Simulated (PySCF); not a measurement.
PySCF input:

```python
from pyscf import gto, scf, dft

mol = gto.M(
    atom='''
    B     0.00000000    0.00000000    0.00000000
    ''',
    basis='def2-tzvpd',
    charge=0,
    spin=1,
    symmetry='D2h',
    verbose=4,
)

mf = dft.UKS(mol, xc='pw6b95').density_fit(auxbasis='def2-universal-jkfit')
mf.grids.level = 3
mf.conv_tol = 1e-9
mf.max_cycle = 100
mf.max_memory = 1500
mf.kernel()
if not mf.converged:
    mf = mf.newton()
    mf.kernel(mf.make_rdm1())
mf.analyze()
```

Question: What final total energy does it print?

Answer: -24.69749 Eh (PW6B95/def2-TZVPD).
